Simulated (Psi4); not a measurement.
# CHN (SMILES [C-]#[NH+]) at 3 levels

We compute a comparison of 3 runs (U-revPBE/ANO0, BLYP-D4/may-cc-pVTZ, QCISD(T)/6-311++G(2d,2p)) of CHN. 

Program for the calculation: Psi4 1.11.

**1. The system as given**

CHN: 3 atoms, total charge 0, spin state singlet. As SMILES, `[C-]#[NH+]`. The shape is that of a GFN2-xTB optimisation.

Bond lengths: C1–N2 1.158 Å, N2–H3 0.998 Å. Angles: C1–N2–H3 180.0°.

**2. Energy and one-electron properties at U-revPBE/ANO0 (ZORA) (run 1)**

Input file job.dat:

```
memory 1.6 GB

molecule {
  0 1
  C     -0.621730     0.881050    -0.240870
  N      0.030280    -0.042450     0.011770
  H      0.591450    -0.838600     0.229100
  symmetry c1
}

set basis ANO0
set reference uks
set scf_type pk
set relativistic zora

energy_value, wavefunction = energy('revpbe', return_wfn=True)
oeprop(wavefunction, 'MAYER_INDICES', 'NO_OCCUPATIONS', 'MULTIPOLE(3)', 'LOWDIN_CHARGES', 'ESP_AT_NUCLEI', title='REVPBE')
```

On the command line:

```sh
$ psi4 -n 1 job.dat job.out
```

job.out:

```text
Psi4 1.11 release

Relativistic analytic gradients are not implemented yet, re-routing to finite differences.

   => Loading Basis Set <=

    Name: ANO0
    Role: ORBITAL
    Keyword: BASIS

         ---------------------------------------------------------
                                   SCF
                              UKS Reference
                        1 Threads,   1525 MiB Core
         ---------------------------------------------------------

  ==> Geometry <==

    Molecular point group: c1
    Full point group: Cs

    Geometry (in Angstrom), charge = 0, multiplicity = 1:

       Center              X                  Y                   Z               Mass
    ------------   -----------------  -----------------  -----------------  -----------------
         C           -0.408995533417     0.544475282850     0.000000000000    12.000000000000
         N            0.286757811712    -0.381658369730    -0.000000000000    14.003074004430
         H            0.885526270640    -1.180078843474    -0.000000000000     1.007825032230

[... 142 lines left out ...]
   @UKS iter   1:   -93.31843823212807   -2.43829e-01   1.71897e-02 DIIS/ADIIS
[... 3 lines left out ...]
   @UKS iter   5:   -93.47479885030940   -1.72991e-03   7.96587e-05 DIIS
[... 3 lines left out ...]
  Energy and wave function converged.
[... 11 lines left out ...]
   @S   Expected:                0.000000000E+00
[... 44 lines left out ...]
    Nuclear Repulsion Energy =             24.3710962190780904
[... 3 lines left out ...]
    Empirical Dispersion Energy =           0.0000000000000000
[... 26 lines left out ...]
 Dipole Y            :          0.1275030           -1.1051794           -0.9776764
[... 20 lines left out ...]
 Dipole Z            :         -0.0000000           -0.0000000           -0.0000000
[... 48 lines left out ...]
                 1                   2                   3

    1     0.00000000000000     1.37507603254350     0.03165455241881
    2     1.37507603254350     0.00000000000000     0.48594738435255
    3     0.03165455241881     0.48594738435255     0.00000000000000

  Beta Contribution:
  Irrep: 1 Size: 3 x 3

                 1                   2                   3

    1     0.00000000000000     1.37507603254350     0.03165455241881
    2     1.37507603254350     0.00000000000000     0.48594738435255
    3     0.03165455241881     0.48594738435255     0.00000000000000

  Atomic Valences:

 #  #
 Irrep: 1
      1:    2.813461169924617
      2:    3.722046833792108
      3:    1.035203873542726

  Natural Orbital Occupations:

  Alpha Occupations:
  HONO-2 :    5  A    1.000
  HONO-1 :    6  A    1.000
  HONO-0 :    7  A    1.000
  LUNO+0 :    8  A    0.000
  LUNO+1 :    9  A    0.000
  LUNO+2 :   10  A    0.000
  LUNO+3 :   11  A    0.000

  Beta Occupations:
  HONO-2 :    5  A    1.000
  HONO-1 :    6  A    1.000
  HONO-0 :    7  A    1.000
  LUNO+0 :    8  A    0.000
  LUNO+1 :    9  A    0.000
  LUNO+2 :   10  A    0.000
  LUNO+3 :   11  A    0.000

  Total Occupations:
  HONO-2 :    5  A    2.000
  HONO-1 :    6  A    2.000
  HONO-0 :    7  A    2.000
  LUNO+0 :    8  A    0.000
  LUNO+1 :    9  A    0.000
  LUNO+2 :   10  A    0.000
  LUNO+3 :   11  A    0.000

    Psi4 run time: 0:00:23.14
```

It took 25 s on 1 thread of Intel Xeon Platinum 8259CL at 2.50GHz (Skylake/Cascade Lake), shared host; peak memory 0.57 GiB.

Atomic charges (e):

```
atom  Löwdin
  C1  -0.171
  N2  +0.212
  H3  -0.040
```

**3. The charge distribution at BLYP-D4/may-cc-pVTZ (run 2)**

Input file chn.py:

```python
import psi4

psi4.set_memory('1600 MB')
psi4.set_num_threads(1)
psi4.core.set_output_file('chn.out', False)

geom = psi4.geometry("""
0 1
C     -0.621730     0.881050    -0.240870
N      0.030280    -0.042450     0.011770
H      0.591450    -0.838600     0.229100
no_reorient
no_com
""")

psi4.set_options({
    'reference': 'rks',
    'scf_type': 'direct',
    'd_convergence': 1e-05,
    'basis_guess': True,
    'soscf': True,
    'maxiter': 80,
})

energy_value, wavefunction = psi4.energy("blyp-d4/may-cc-pVTZ", return_wfn=True)
psi4.oeprop(wavefunction, "NO_OCCUPATIONS", "MULTIPOLE(3)")
print('E =', round(energy_value, 9))
```

On the command line:

```sh
$ python chn.py
```

chn.out:

```text
//>>>>>>>>>>>>>>>>>>>>>>>>>>>>>>>>>>>//
  //      Guess SCF, pcseg-0 Basis     //
  //<<<<<<<<<<<<<<<<<<<<<<<<<<<<<<<<<<<//

   => Loading Basis Set <=

    Name: PCSEG-0
    Role: ORBITAL
    Keyword: BASIS

         ---------------------------------------------------------
                           SCF Castup computation                     => BLYP-D4(BJ,EEQ)ATM: Empirical Dispersion <=

        a1 =       0.444889
        a2 =       4.093301
       alp =      16.000000
        s6 =       1.000000
        s8 =       2.340767
        s9 =       1.000000
        ga =       3.000000
        gc =       2.000000
        wf =       6.000000

         ---------------------------------------------------------
                                   SCF
                              RKS Reference
                        1 Threads,   1525 MiB Core
         ---------------------------------------------------------

  ==> Geometry <==

    Molecular point group: c1
    Full point group: C1

    Geometry (in Angstrom), charge = 0, multiplicity = 1:

[... 141 lines left out ...]
                           Total Energy        Delta E     RMS |[F,P]|
[... 6 lines left out ...]
   @DF-RKS iter   5:   -93.14311235608288   -2.05933e-03   9.71664e-05 SOKS, nmicro=5
[... 17 lines left out ...]
  Energy and wave function converged.
[... 36 lines left out ...]
    DFT Exchange-Correlation Energy =     -12.5493727471815859
[... 186 lines left out ...]
   @DF-RKS iter   0:   -93.35911605066380   -9.33591e+01   6.84209e-03
[... 6 lines left out ...]
  DF guess converged.
[... 47 lines left out ...]
    Nuclear Repulsion Energy =             24.3710962190780904
[... 5 lines left out ...]
    Total Energy =                        -93.4189664757702047
[... 35 lines left out ...]
 Dipole Z            :          2.4102725           -2.1424392            0.2678333
[... 2 lines left out ...]
 L = 2.  Multiply by 1.3450342976 to convert [e a0^2] to [Debye ang]
 Quadrupole XX       :        -18.8244895            9.5544568           -9.2700327
 Quadrupole XY       :         13.8328616          -13.5401886            0.2926731
 Quadrupole XZ       :         -3.7817703            3.7015251           -0.0802452
[... 5 lines of this table left out ...]
 Traceless ZZ        :          8.8112079           -8.6250091            0.1861987

 L = 3.  Multiply by 0.7117614979 to convert [e a0^3] to [Debye ang^2]
 Octupole XXX        :         25.3007688           -8.3333857           16.9673832
 Octupole XXY        :        -22.0154277           11.8081277          -10.2073000
 Octupole XXZ        :          6.0177994           -3.2286020            2.7891974
[... 6 lines of this table left out ...]
 Octupole ZZZ        :          6.2943445           -0.4846191            5.8097253

 ------------------------------------------------------------------------------------
  Natural Orbital Occupations:

  Total Occupations:
  HONO-2 :    5  A    2.000
  HONO-1 :    6  A    2.000
  HONO-0 :    7  A    2.000
  LUNO+0 :    8  A    0.000
  LUNO+1 :    9  A    0.000
  LUNO+2 :   10  A    0.000
  LUNO+3 :   11  A    0.000
```

On the terminal:

```text
E = -93.418966476
```

It took 18 s on 1 thread of Intel Xeon Platinum 8259CL at 2.50GHz (Skylake/Cascade Lake), shared host; peak memory 0.39 GiB.

**4. A single-point energy at QCISD(T)/6-311++G(2d,2p) (sfX2C) (run 3)**

Input file job.json:

```json
{
  "schema_name": "qcschema_input",
  "schema_version": 1,
  "molecule": {
    "schema_name": "qcschema_molecule",
    "schema_version": 2,
    "symbols": ["C", "N", "H"],
    "geometry": [-1.17489942, 1.6649432, -0.45517833, 0.05722091, -0.08021887, 0.02224208, 1.11767852, -1.58472433, 0.43293626],
    "molecular_charge": 0,
    "molecular_multiplicity": 1
  },
  "driver": "energy",
  "model": {
    "method": "qcisd(t)",
    "basis": "6-311++G(2d,2p)"
  },
  "keywords": {
    "scf_type": "pk",
    "freeze_core": true,
    "puream": true,
    "diis": false,
    "maxiter": 80,
    "relativistic": "x2c"
  }
}
```

On the command line:

```sh
$ psi4 --qcschema job.json -n 1 --memory 1600MB
```

stdout, cut to the lines that bear on the results:

```text
[...]
   @RHF iter   5:   -92.92948846539792   -3.78358e-05   1.38161e-04 ADIIS
[...]
   @RHF iter  11:   -92.92950470418893   -9.75693e-07   4.20643e-05
[...]
      * QCISD total energy:                  -93.246716625858
[...]
```

The result, in JSON:

```text
{
 "driver": "energy",
 "model": {
  "method": "qcisd(t)",
  "basis": "6-311++G(2d,2p)"
 },
 "success": true,
 "return_result": -93.26150817739945,
 "properties": {
  "calcinfo_nbasis": 64,
  "calcinfo_nmo": 64,
  "calcinfo_nalpha": 7,
  "calcinfo_nbeta": 7,
  "calcinfo_natom": 3,
  "nuclear_repulsion_energy": 24.371096260615673,
  "return_energy": -93.26150817739945,
  "scf_one_electron_energy": -173.39237290813597,
  "scf_two_electron_energy": 56.09177025421661,
  "scf_dipole_moment": [0.6936584052475426, -0.9245192853762407, 0.0],
  "scf_total_energy": -92.92950639330368,
  "scf_iterations": 50,
  "mp2_same_spin_correlation_energy": -0.07679038352920316,
  "mp2_opposite_spin_correlation_energy": -0.22903828766246348,
  "mp2_singles_energy": 0.0,
  "mp2_doubles_energy": -0.3058286711916666,
  "mp2_correlation_energy": -0.3058286711916666,
  "mp2_total_energy": -93.23533506449535
 }
}
```

It took 6.9 s on 1 thread of Intel Xeon Platinum 8259CL at 2.50GHz (Skylake/Cascade Lake), shared host; peak memory 0.27 GiB.

**5. All runs side by side**

```
run                             level  integrals  symmetry  density convergence threshold  energy (Eh)  dipole moment (D)  HOMO energy (eV)  LUMO energy (eV)  wall time
  1              U-revPBE/ANO0 (ZORA)         pk        c1                              –   -93.474803               3.11             -7.31             -0.35       25 s
  2               BLYP-D4/may-cc-pVTZ     direct      auto                          1e-05   -93.418966               3.12             -7.49             -0.76       18 s
  3  QCISD(T)/6-311++G(2d,2p) (sfX2C)         pk      auto                              –   -93.261508                  –            -13.35              1.01      6.9 s
```

**6. Outcome**

| quantity | value |
| --- | --- |
| run 3: total energy | -93.26151 Eh |
| run 3: HOMO energy (Hartree–Fock orbitals) | -13.35 eV |
| run 3: LUMO energy (Hartree–Fock orbitals) | 1.01 eV |
| run 3: HOMO–LUMO gap (Hartree–Fock orbitals) | 14.36 eV |
| run 3: correlation energy (2 core orbitals frozen) | -332.0 mEh |
| run 3: T1 diagnostic | 0.017 |

In words: Totals of different functionals can't be ranked against each other. All runs together took 49 s, the longest 25 s.
